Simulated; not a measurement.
## How the surface energy of the (10-10) face of hcp Ti moves with the method

No measured value is used here.

```tsv
level (code)	value (J/m²)
LDA	2.30
PBE	…
PBEsol	2.22
r²SCAN	2.23
```

Task: Some entries are withheld; supply them.

Result: 
- PBE, value (J/m²): 2.03

Computed faces are unreconstructed. Each level is taken at its own relaxed cell. The program's density-functional and Hartree–Fock values are scalar-relativistic unless marked +SOC, with PAW data made under PBE.
